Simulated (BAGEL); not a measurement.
# BPH6 (SMILES [BH3-][PH3+]) at 3 levels

Aim: a comparison of 3 runs (HF/STO-3G, HF/6-31G*, HF/def2-SVPD) of BPH6. 

Program for the calculation: BAGEL 1.2.2.

12 further runs of the same task are left out: 12 set aside as unsound or not needed.

## 1. The molecule

BPH6: 8 atoms, total charge 0, spin state singlet. As SMILES, `[BH3-][PH3+]`. The B1–H5 distance was set to 1.572 Å, away from the relaxed value.

Bond lengths: B1–P2 1.910 Å, B1–H3 1.209 Å, B1–H4 1.209 Å, P2–H6 1.408 Å, P2–H7 1.409 Å, P2–H8 1.408 Å. Angles: B1–P2–H6 118.0°, B1–P2–H7 118.1°, B1–P2–H8 118.0°, P2–B1–H3 103.8°, P2–B1–H4 103.8°, H6–P2–H7 99.7°, H6–P2–H8 99.7°, H7–P2–H8 99.7°, H3–B1–H4 114.5°.

## 2. The energy at HF/STO-3G (density fitting with qzvpp-jkfit) (run 1)

input.json

```json
{ "bagel" : [

{
  "title" : "molecule",
  "basis" : "sto-3g",
  "df_basis" : "qzvpp-jkfit",
  "angstrom" : true,
  "geometry" : [
    { "atom" : "B", "xyz" : [      -0.706277,      -0.080894,      -0.795232 ] },
    { "atom" : "P", "xyz" : [       0.283723,      -0.489694,       0.786468 ] },
    { "atom" : "H", "xyz" : [      -1.843577,       0.035006,      -0.401332 ] },
    { "atom" : "H", "xyz" : [      -0.517977,      -1.038294,      -1.509232 ] },
    { "atom" : "H", "xyz" : [      -0.055500,       1.254200,      -1.309900 ] },
    { "atom" : "H", "xyz" : [       0.268623,       0.447606,       1.837568 ] },
    { "atom" : "H", "xyz" : [       1.672923,      -0.688394,       0.665868 ] },
    { "atom" : "H", "xyz" : [      -0.060977,      -1.653294,       1.501368 ] }
  ]
},

{ "title" : "hf" },

{ "title" : "print", "file" : "orbitals.molden", "orbitals" : true }

]}
```

On the command line:

```
$ BAGEL_NUM_THREADS=1 BAGEL input.json > input.out
```

The program printed:

```text
* using 1 threads per process

  ===============================================================
  ===============================================================

  *** Geometry ***

  { "atom" : "B", "xyz" : [     -1.334670,     -0.152868,     -1.502771 ] },
  { "atom" : "P", "xyz" : [      0.536159,     -0.925388,      1.486209 ] },
  { "atom" : "H", "xyz" : [     -3.483856,      0.066152,     -0.758408 ] },
  { "atom" : "H", "xyz" : [     -0.978835,     -1.962091,     -2.852035 ] },
  { "atom" : "H", "xyz" : [     -0.104880,      2.370095,     -2.475352 ] },
  { "atom" : "H", "xyz" : [      0.507624,      0.845853,      3.472500 ] },
  { "atom" : "H", "xyz" : [      3.161366,     -1.300876,      1.258308 ] },
  { "atom" : "H", "xyz" : [     -0.115230,     -3.124273,      2.837174 ] },

  Number of auxiliary basis functions:      311

  Since a DF basis is specified, we compute 2- and 3-index integrals:
    o Being stored without compression. Storage requirement is 0.001 GB

  Number of basis functions:       20
  Number of electrons      :       26

    * METHOD: MOLECULE                             0.06

  *** RHF ***

  === Nuclear Repulsion ===
    58.6468589387

      * DIIS with orbital gradients will be used.

  === RHF iteration (sto-3g) ===
      0       -364.64564268          0.01388985           0.00
      1       -364.68105559          0.00340425           0.00
      2       -364.68330508          0.00059926           0.00
      3       -364.68337726          0.00007289           0.00
      4       -364.68337840          0.00000973           0.00
      5       -364.68337842          0.00000135           0.00
      6       -364.68337842          0.00000021           0.00
      7       -364.68337842          0.00000004           0.00
      8       -364.68337842          0.00000001           0.00
    * SCF iteration converged.

    * Permanent dipole moment:
           (   -1.041391,     0.641361,    -1.868495) a.u.

    * METHOD: HF                                   0.07

    * METHOD: PRINT                                0.00

  ===============================================================
```

Run time: 0.24 s. Hardware: 1 thread of Arm Neoverse V1, shared host.

## 3. The energy at HF/6-31G(d) (density fitting with qzvpp-jkfit, spherical functions) (run 2)

input.json

```json
{ "bagel": [

{
  "title": "molecule",
  "basis": "6-31gs.json",
  "df_basis": "qzvpp-jkfit",
  "angstrom": true,
  "geometry": [
    { "atom": "B", "xyz": [   -0.706277,   -0.080894,   -0.795232 ] },
    { "atom": "P", "xyz": [    0.283723,   -0.489694,    0.786468 ] },
    { "atom": "H", "xyz": [   -1.843577,    0.035006,   -0.401332 ] },
    { "atom": "H", "xyz": [   -0.517977,   -1.038294,   -1.509232 ] },
    { "atom": "H", "xyz": [   -0.055500,    1.254200,   -1.309900 ] },
    { "atom": "H", "xyz": [    0.268623,    0.447606,    1.837568 ] },
    { "atom": "H", "xyz": [    1.672923,   -0.688394,    0.665868 ] },
    { "atom": "H", "xyz": [   -0.060977,   -1.653294,    1.501368 ] }
  ]
},
{
  "title": "hf"
},
{
  "title": "print",
  "file": "orbitals.molden",
  "orbitals": true
}

]}
```

The basis set 6-31G* is read from a file made from the Basis Set Exchange's data (not shown).

On the command line:

```
$ BAGEL_NUM_THREADS=1 BAGEL input.json > input.out
```

The program printed:

```text
* using 1 threads per process

  ===============================================================
  ===============================================================

  *** Geometry ***

  { "atom" : "B", "xyz" : [     -1.334670,     -0.152868,     -1.502771 ] },
  { "atom" : "P", "xyz" : [      0.536159,     -0.925388,      1.486209 ] },
  { "atom" : "H", "xyz" : [     -3.483856,      0.066152,     -0.758408 ] },
  { "atom" : "H", "xyz" : [     -0.978835,     -1.962091,     -2.852035 ] },
  { "atom" : "H", "xyz" : [     -0.104880,      2.370095,     -2.475352 ] },
  { "atom" : "H", "xyz" : [      0.507624,      0.845853,      3.472500 ] },
  { "atom" : "H", "xyz" : [      3.161366,     -1.300876,      1.258308 ] },
  { "atom" : "H", "xyz" : [     -0.115230,     -3.124273,      2.837174 ] },

  Number of auxiliary basis functions:      311

  Since a DF basis is specified, we compute 2- and 3-index integrals:
    o Being stored without compression. Storage requirement is 0.005 GB

  Number of basis functions:       44
  Number of electrons      :       26

    * METHOD: MOLECULE                             0.07

  *** RHF ***

  === Nuclear Repulsion ===
    58.6468589387

      * DIIS with orbital gradients will be used.

  === RHF iteration (6-31gs.json) ===
      0       -368.75107459          0.01725707           0.01
      1       -368.80996937          0.00492760           0.01
      2       -368.81563696          0.00164463           0.01
      3       -368.81633509          0.00019340           0.01
      4       -368.81635115          0.00004341           0.01
      5       -368.81635199          0.00001070           0.01
      6       -368.81635204          0.00000301           0.01
      7       -368.81635204          0.00000056           0.01
      8       -368.81635204          0.00000015           0.01
      9       -368.81635204          0.00000005           0.01
     10       -368.81635204          0.00000001           0.01
    * SCF iteration converged.

    * Permanent dipole moment:
           (   -0.816027,     0.644063,    -1.601245) a.u.

    * METHOD: HF                                   0.15

    * METHOD: PRINT                                0.01

  ===============================================================
```

Run time: 0.36 s. Hardware: 1 thread of Arm Neoverse V1, shared host.

## 4. The energy at HF/def2-SVPD (density fitting with qzvpp-jkfit) (run 3)

input.json

```json
{ "bagel" : [

{
  "title" : "molecule",
  "basis" : "def2-svpd.json",
  "df_basis" : "qzvpp-jkfit",
  "angstrom" : "true",
  "geometry" : [
    { "atom" : "B", "xyz" : [   -0.706277,   -0.080894,   -0.795232 ] },
    { "atom" : "P", "xyz" : [    0.283723,   -0.489694,    0.786468 ] },
    { "atom" : "H", "xyz" : [   -1.843577,    0.035006,   -0.401332 ] },
    { "atom" : "H", "xyz" : [   -0.517977,   -1.038294,   -1.509232 ] },
    { "atom" : "H", "xyz" : [   -0.055500,    1.254200,   -1.309900 ] },
    { "atom" : "H", "xyz" : [    0.268623,    0.447606,    1.837568 ] },
    { "atom" : "H", "xyz" : [    1.672923,   -0.688394,    0.665868 ] },
    { "atom" : "H", "xyz" : [   -0.060977,   -1.653294,    1.501368 ] }
  ]
},
{
  "title" : "hf"
},
{
  "title" : "print",
  "file" : "orbitals.molden",
  "orbitals" : "true"
}

]}
```

The basis set def2-SVPD is read from a file made from the Basis Set Exchange's data (not shown).

On the command line:

```
$ BAGEL_NUM_THREADS=1 BAGEL input.json > input.out
```

The program printed:

```text
* using 1 threads per process

  ===============================================================
  ===============================================================

  *** Geometry ***

  { "atom" : "B", "xyz" : [     -1.334670,     -0.152868,     -1.502771 ] },
  { "atom" : "P", "xyz" : [      0.536159,     -0.925388,      1.486209 ] },
  { "atom" : "H", "xyz" : [     -3.483856,      0.066152,     -0.758408 ] },
  { "atom" : "H", "xyz" : [     -0.978835,     -1.962091,     -2.852035 ] },
  { "atom" : "H", "xyz" : [     -0.104880,      2.370095,     -2.475352 ] },
  { "atom" : "H", "xyz" : [      0.507624,      0.845853,      3.472500 ] },
  { "atom" : "H", "xyz" : [      3.161366,     -1.300876,      1.258308 ] },
  { "atom" : "H", "xyz" : [     -0.115230,     -3.124273,      2.837174 ] },

  Number of auxiliary basis functions:      311

  Since a DF basis is specified, we compute 2- and 3-index integrals:
    o Being stored without compression. Storage requirement is 0.021 GB

  Number of basis functions:       92
  Number of electrons      :       26

    * METHOD: MOLECULE                             0.10

  *** RHF ***

  === Nuclear Repulsion ===
    58.6468589387

      * DIIS with orbital gradients will be used.

  === RHF iteration (def2-svpd.json) ===
      0       -368.62235561          0.01480531           0.02
      1       -368.71421442          0.00501288           0.02
      2       -368.72457811          0.00144435           0.02
      3       -368.72580819          0.00021222           0.02
      4       -368.72583382          0.00005072           0.02
      5       -368.72583568          0.00001138           0.02
      6       -368.72583576          0.00000246           0.02
      7       -368.72583577          0.00000058           0.02
      8       -368.72583577          0.00000016           0.02
      9       -368.72583577          0.00000005           0.02
     10       -368.72583577          0.00000001           0.02
    * SCF iteration converged.

    * Permanent dipole moment:
           (   -0.790900,     0.645426,    -1.572539) a.u.

    * METHOD: HF                                   0.32

    * METHOD: PRINT                                0.02

  ===============================================================
```

Run time: 0.56 s. Hardware: 1 thread of Arm Neoverse V1, shared host.

## 5. Overview of the runs

```csv
run,level,energy (Eh),dipole moment (D),HOMO energy (eV),LUMO energy (eV),wall time
1,HF/STO-3G (density fitting with qzvpp-jkfit),-364.683378,5.68,-8.03,10.71,0.24 s
2,"HF/6-31G* (density fitting with qzvpp-jkfit, spherical functions)",-368.816352,4.85,-10.37,4.13,0.36 s
3,HF/def2-SVPD (density fitting with qzvpp-jkfit),-368.725836,4.77,-10.48,2.20,0.56 s
```

## 6. What came out

| quantity | value |
| --- | --- |
| run 3: total energy | -368.72584 Eh |
| run 3: dipole moment | 4.77 D |
| run 3: HOMO energy | -10.48 eV |
| run 3: LUMO energy | 2.20 eV |
| run 3: HOMO–LUMO gap | 12.68 eV |

What this shows: The dipole moment (its size) runs from 4.77 D (HF/def2-SVPD) to 5.68 D (HF/STO-3G). The HOMO–LUMO gap runs from 12.68 eV (HF/def2-SVPD) to 18.74 eV (HF/STO-3G). In run 1 the basis is minimal, so the values are rough. All runs together took 1.2 s, the longest 0.56 s.
